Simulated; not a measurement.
Working through vertical energies of changing the electron count of C₃H₅NS, SMILES CC(N)=C=S

With the program through its Python package.

Typed at the interpreter:
```pycon
>>> import dft as az
>>> from ase import Atoms
>>> def total_energy(molecule, charge=0, unpaired=0):
...     calc = (
...         molecule.calculation()
...         .basis(gaussian='def2-SVPD')
...         .functional('cam_b3lyp')
...     )
...     if charge:
...         calc = calc.charge(charge)
...     if unpaired:
...         calc = calc.spin('collinear', total=unpaired)
...     report = calc.run(threads=1).report
...     if report['published_state_doubts']:
...         print('  doubts:', report['published_state_doubts'])
...     return report['free_energy_ev']
...
>>> atoms = Atoms(['C', 'C', 'N', 'C', 'S', 'H', 'H', 'H', 'H', 'H'], positions=[
...     [-1.01, -0.5797, 0.4758],
...     [0.141, 0.0708, -0.195],
...     [1.359, -0.2473, 0.291],
...     [0.14, 0.8701, -1.2367],
...     [-0.0277, 1.9518, -2.6713],
...     [-1.1498, -0.1603, 1.4932],
...     [-0.9459, -1.624, 0.4878],
...     [-1.944, -0.2624, -0.0722],
...     [2.1263, 0.4416, 0.1194],
...     [1.3942, -0.5119, 1.3109],
... ])
>>> molecule = az.Crystal.molecule_from_ase(atoms)
>>> parent = total_energy(molecule, 0, 0)
>>> cation = total_energy(molecule, 1, 1)
>>> print(f'E(N)   = {parent:.5f} eV')
E(N)   = -15506.40883 eV
>>> print(f'E(N-1) = {cation:.5f} eV  (1 unpaired)')
E(N-1) = -15498.60614 eV  (1 unpaired)
>>> print(f'vertical ionisation energy {cation - parent:.3f} eV')
vertical ionisation energy 7.803 eV
>>> anion = total_energy(molecule, -1, 1)
>>> print(f'E(N+1) = {anion:.5f} eV  (1 unpaired)')
E(N+1) = -15507.42575 eV  (1 unpaired)
>>> print(f'vertical electron affinity {parent - anion:.3f} eV' + ('' if anion < parent else ' (unbound in this basis)'))
vertical electron affinity 1.017 eV
>>> print(f'fundamental gap IP - EA = {cation + anion - 2 * parent:.3f} eV')
fundamental gap IP - EA = 6.786 eV
```

At this unrelaxed geometry removing an electron costs 7.80 eV and adding one releases 1.02 eV.

Reading the output:
- Total energies depend on the basis set; only differences at equal settings carry meaning.
- The geometry is a force-field or estimated start, not a minimum of this method, and the basis set is short of its limit. All parts are taken at fixed geometry, without zero-point energy. At an unrelaxed start these energies can be a whole eV from those at the minimum, and a small affinity can change sign.
- Timing: 66 s on 1 thread of Arm Neoverse V1 (shared host), peak memory 0.75 GiB.
